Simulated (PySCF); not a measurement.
# U-wB97X-V/STO-6G run of BSiH4 (SMILES [BH][SiH3])

What is the vertical ionisation energy of BSiH4 at U-wB97X-V/STO-6G? Input form: a Python script.

Program for the calculation: PySCF 2.14.0.

5 further runs of the same task are left out: 5 set aside as unsound or not needed.

### Step 1. The structure to begin with

BSiH4: 6 atoms, total charge 0, spin state doublet. SMILES: `[BH][SiH3]`. The coordinates come from a GFN2-xTB relaxation.

Bond lengths: B1–Si2 1.908 Å, B1–H3 1.158 Å, Si2–H4 1.483 Å, Si2–H5 1.476 Å, Si2–H6 1.476 Å. Angles: B1–Si2–H4 119.8°, B1–Si2–H5 111.1°, B1–Si2–H6 111.7°, Si2–B1–H3 148.3°, H4–Si2–H5 103.5°, H4–Si2–H6 103.4°, H5–Si2–H6 106.3°.

### Step 2. A single-point energy at U-wB97X-V/STO-6G

Input file calc.py:

```python
from pyscf import gto, dft

mol = gto.M(
    atom=[
    ('B', (0.938510, -0.830080, 0.651420)),
    ('Si', (-0.268720, 0.378400, -0.198310)),
    ('H', (1.206890, -1.921260, 0.929580)),
    ('H', (-1.511470, -0.138420, -0.820190)),
    ('H', (0.392690, 1.102720, -1.300860)),
    ('H', (-0.757900, 1.408630, 0.738360)),
],
    basis='sto-6g',
    verbose=3,
    max_memory=1860,
    spin=1,
    charge=0,
)

calc0 = dft.UKS(mol)
calc0.xc = 'wb97x-v'
calc0.nlcgrids.level = 1
calc0.conv_tol = 1e-10
calc0.grids.level = 5
calc0.kernel()
if not calc0.converged:
    calc0 = calc0.newton().run(calc0.mo_coeff, calc0.mo_occ)

e_final = calc0.e_tot
print('E(%s) = %.9f' % ('WB97X-V', e_final))
```

Started as:

```sh
$ OMP_NUM_THREADS=1 python calc.py
```

What it wrote:

```text
WARN: HOMO -0.0108027067799187 >= LUMO -0.0108027067799182

converged SCF energy = -315.446117019476  <S^2> = 0.75202842  2S+1 = 2.0020274
E(WB97X-V) = -315.446117019
```

Run time: 34 s. Hardware: 1 thread of Arm Neoverse V1, shared host; peak memory 0.2 GiB.

### Step 3. The singlet cation

Input file job.py:

```python
from pyscf import gto, dft

system = gto.M(
    atom='''
B      1.773527    -1.568624     1.231005
Si    -0.507807     0.715072    -0.374752
H      2.280692    -3.630655     1.756652
H     -2.856264    -0.261576    -1.549934
H      0.742077     2.083839    -2.458269
H     -1.432223     2.661925     1.395298
''',
    unit='bohr',
    charge=1,
    spin=0,
    verbose=3,
    max_memory=1860,
    basis='sto-6g',
)

calc0 = dft.RKS(system, xc='wb97x-v')
calc0.conv_tol = 1e-10
calc0.grids.level = 5
calc0.nlcgrids.level = 1
calc0.kernel()
if not calc0.converged:
    calc0 = calc0.newton().run(calc0.mo_coeff, calc0.mo_occ)

e_final = calc0.e_tot
print('E = %.10f Eh' % e_final)
```

Started as:

```sh
$ OMP_NUM_THREADS=1 python job.py
```

What it wrote:

```text
converged SCF energy = -315.213387106338
E = -315.2133871063 Eh
```

Wall time 23 s (1 thread of Arm Neoverse V1, shared host); peak memory 0.2 GiB.

### Step 4. What came out

Level: U-wB97X-V/STO-6G.

| quantity | value |
| --- | --- |
| doublet BSiH4: total energy | -315.44612 Eh |
| doublet BSiH4: dipole moment | 0.39 D |
| doublet BSiH4: HOMO energy (highest over α and β) | -5.54 eV |
| doublet BSiH4: LUMO energy (lowest over α and β) | 3.54 eV |
| doublet BSiH4: ⟨S²⟩ | 0.752 |
| singlet cation: total energy | -315.21339 Eh |
| singlet cation: HOMO energy | -16.95 eV |
| singlet cation: LUMO energy | -6.80 eV |
| singlet cation: HOMO–LUMO gap | 10.15 eV |
| vertical ionisation energy (to the singlet cation) | 6.333 eV |

The vertical ionisation energy comes to 6.33 eV (146 kcal/mol). Only the singlet of the ionised species was computed; a triplet could lie lower. In a minimal basis such a difference can be off by several eV, whatever the method. Mulliken charges (singlet cation) run from -0.03 on H6 to +0.54 on Si2.
